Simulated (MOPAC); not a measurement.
# C2H4ClNO (chloroacetamide): PM3

Aim: the vertical ionisation energy of C2H4ClNO (chloroacetamide) at PM3, from 2 runs. 

Program for the calculation: MOPAC 23.2.5.

4 further runs of the same task are left out: 1 that didn't finish, 3 set aside as unsound or not needed.

## 1. The system as given

C2H4ClNO has 9 atoms, charge 0, and is taken as a singlet. As SMILES, `NC(=O)CCl`. Geometry: optimised at PM3. This is one conformer, not always the lowest.

Bond lengths: N1–C2 1.399 Å, C2–O3 1.226 Å, C2–C4 1.511 Å, C4–Cl5 1.776 Å, N1–H6 0.992 Å, N1–H7 0.992 Å, C4–H8 1.106 Å, C4–H9 1.106 Å. Some angles: N1–C2–O3 117.6°, N1–C2–C4 119.0°, O3–C2–C4 123.3°, C2–C4–Cl5 110.7°, C2–N1–H6 119.1°, C2–N1–H7 118.7°, C2–C4–H8 111.0°, C2–C4–H9 110.3°, Cl5–C4–H8 108.6°, Cl5–C4–H9 108.9°.

## 2. The harmonic vibrations at PM3

The input, c2h4clno.mop:

```
FORCE THERMO(200,600,200) PM3 AUX(PRECISION=6) THREADS=1
job C2H4ClNO

N      0.132477 +1     1.231635 +1     0.660357 +1
C      0.372852 +1    -0.135421 +1     0.488274 +1
O      0.850272 +1    -0.751868 +1     1.433983 +1
C      0.122058 +1    -0.758223 +1    -0.864885 +1
Cl    -1.348326 +1    -0.089276 +1    -1.601939 +1
H      0.185868 +1     1.619436 +1     1.571660 +1
H     -0.424726 +1     1.705064 +1    -0.009545 +1
H      0.008056 +1    -1.854796 +1    -0.782183 +1
H      0.977695 +1    -0.569452 +1    -1.538985 +1
```

On the command line:

```sh
$ mopac c2h4clno.mop
```

c2h4clno.out:

```text
MOPAC v23.2.5
PM3 CALCULATION RESULTS
[...]
           Empirical Formula: C2 H4 N O Cl  =     9 atoms
      MOLECULAR POINT GROUP   :   C1
[...]
 DIPOLE           X         Y         Z       TOTAL
 POINT-CHG.    -1.542    -1.932    -0.368     2.499
 HYBRID         0.024     0.071     0.225     0.238
 SUM           -1.518    -1.861    -0.143     2.405
          GRADIENT NORM =   0.00576
[...]
          ZERO POINT ENERGY      40.286 KCAL/MOL
[...]
 FREQUENCY            48.62         C 4 -- Cl5         +26.5% (999.0%)      0.1%
[...]
 FREQUENCY           236.28         N 1 -- C 2         +28.9% (265.6%)      0.1%
[...]
 FREQUENCY          2997.78         C 4 -- H 9         +52.4% ( 74.9%)     97.1%
[...]
 FREQUENCY          3057.66         C 4 -- H 8         +53.3% ( 72.0%)     97.9%
[...]
 FREQUENCY          3462.53         N 1 -- H 7         +54.3% ( 76.1%)     97.7%
[...]
 FREQUENCY          3531.28         N 1 -- H 6         +55.2% ( 72.7%)     98.4%
[...]
   TEMP. (K)   PARTITION FUNCTION   H.O.F.    ENTHALPY  HEAT CAPACITY ENTROPY
                                   KCAL/MOL   CAL/MOLE    CAL/K/MOL  CAL/K/MOL
 298.00  VIB.     0.1254D+02                  1737.6520    12.6697    10.8567
         ROT.     0.1306D+06                   888.2803     2.9808    26.3894
         INT.     0.1637D+07                  2625.9323    15.6505    37.2461
         TRA.     0.8742D+27                  1480.4672     4.9680    39.5158
         TOT.                      -51.245    4106.3995    20.6185    76.7619
 200.00  VIB.     0.4942D+01                   723.3425     7.9674     6.7917
         ROT.     0.7179D+05                   596.1613     2.9808    25.2007
[...]
           FORCE CONSTANT IN CARTESIAN COORDINATES (Millidynes/A)
    ATOM   CHEMICAL       X               Y               Z
   NUMBER   SYMBOL  FORCE CONSTANT  FORCE CONSTANT  FORCE CONSTANT
      1       N       10.830008       11.480273        0.988484
      2       C       10.921885       15.189973        2.991359
      3       O        4.005095       11.868627        0.523136
      4       C        7.365861        6.417756        6.650460
      5      Cl        0.947761        1.726262        1.113893
      6       H        2.249292        5.369404        0.403264
      7       H        2.188805        5.366547        0.404326
      8       H        4.558911        0.791379        1.171331
      9       H        0.658589        1.094550        4.679249
[...]
 * JOB ENDED NORMALLY *
[...]
```

Wall time 0.14 s (1 thread of Arm Neoverse N1, shared host).

## 3. The doublet cation: the energy at PM3

The input, mol.mop:

```
PM3 DOUBLET 1SCF DISP CHARGE=1 AUX(PRECISION=6) THREADS=1


N      0.132477 +1     1.231635 +1     0.660357 +1
C      0.372852 +1    -0.135421 +1     0.488274 +1
O      0.850272 +1    -0.751868 +1     1.433983 +1
C      0.122058 +1    -0.758223 +1    -0.864885 +1
Cl    -1.348326 +1    -0.089276 +1    -1.601939 +1
H      0.185868 +1     1.619436 +1     1.571660 +1
H     -0.424726 +1     1.705064 +1    -0.009545 +1
H      0.008056 +1    -1.854796 +1    -0.782183 +1
H      0.977695 +1    -0.569452 +1    -1.538985 +1
```

On the command line:

```sh
$ mopac mol.mop
```

mol.out:

```text
MOPAC v23.2.5
PM3 CALCULATION RESULTS
[...]
           Empirical Formula: C2 H4 N O Cl  =     9 atoms
      MOLECULAR POINT GROUP   :   C1
[...]
     SCF FIELD WAS ACHIEVED
[...]
                              SUM =        168.11419 KCAL/MOL = FINAL HEAT OF FORMATION
          TOTAL ENERGY            =      -1062.24048 EV
          ELECTRONIC ENERGY       =      -3276.10788 EV
          CORE-CORE REPULSION     =       2213.86739 EV
          COSMO AREA              =        113.77 SQUARE ANGSTROMS
          COSMO VOLUME            =         99.76 CUBIC ANGSTROMS
          IONIZATION POTENTIAL    =         15.272947 EV
          ALPHA SOMO LUMO (EV)    =        -15.276 -6.129
          BETA  SOMO LUMO (EV)    =        -15.273 -8.981
          NO. OF ALPHA ELECTRONS  =         15
          NO. OF BETA  ELECTRONS  =         14
          MOLECULAR WEIGHT        =         93.5127         POINT GROUP:  C1
[...]
                             CARTESIAN COORDINATES
   1    N        0.132477000     1.231635000     0.660357000
   2    C        0.372852000    -0.135421000     0.488274000
   3    O        0.850272000    -0.751868000     1.433983000
   4    C        0.122058000    -0.758223000    -0.864885000
   5   Cl       -1.348326000    -0.089276000    -1.601939000
   6    H        0.185868000     1.619436000     1.571660000
   7    H       -0.424726000     1.705064000    -0.009545000
   8    H        0.008056000    -1.854796000    -0.782183000
   9    H        0.977695000    -0.569452000    -1.538985000
           Empirical Formula: C2 H4 N O Cl  =     9 atoms
      MOLECULAR POINT GROUP   :   C1
[...]
              NET ATOMIC CHARGES AND DIPOLE CONTRIBUTIONS
  ATOM NO.   TYPE          CHARGE      No. of ELECS.   s-Pop       p-Pop
    1          N           0.652392        4.3476     1.24484     3.10276
    2          C           0.070820        3.9292     1.24279     2.68639
    3          O          -0.082099        6.0821     1.86902     4.21308
    4          C          -0.164649        4.1646     1.19893     2.96572
    5         Cl           0.065829        6.9342     1.98422     4.94995
    6          H           0.090688        0.9093     0.90931
    7          H           0.092355        0.9076     0.90765
    8          H           0.145394        0.8546     0.85461
    9          H           0.129270        0.8707     0.87073
 DIPOLE           X         Y         Z       TOTAL
 POINT-CHG.     1.506     4.893     2.561     5.725
 HYBRID         0.254     0.195     0.348     0.473
 SUM            1.760     5.088     2.910     6.120
[...]
                    (S**2)  =    0.804724
[...]
 * JOB ENDED NORMALLY *
[...]
```

It took 0.04 s on 1 thread of Arm Neoverse N1, shared host.

## 4. What came out

Level: PM3.

```
                                          quantity           value
                     run 2, PM3: heat of formation  -51.2 kcal/mol
            run 2, PM3: lowest harmonic wavenumber         49 cm⁻¹
           run 2, PM3: highest harmonic wavenumber       3531 cm⁻¹
                     run 2, PM3: zero-point energy    168.6 kJ/mol
                      doublet cation: total energy    -39.03662 Eh
        doublet cation: HOMO energy (over α and β)       -15.27 eV
        doublet cation: LUMO energy (over α and β)        -8.98 eV
                 doublet cation: heat of formation  168.1 kcal/mol
                              doublet cation: ⟨S²⟩           0.805
vertical ionisation energy (to the doublet cation)        9.512 eV
```

What this shows: The vertical ionisation energy comes to 9.51 eV (918 kJ/mol). All 21 modes (run 2, PM3) are real, so the shape is a minimum at this level.
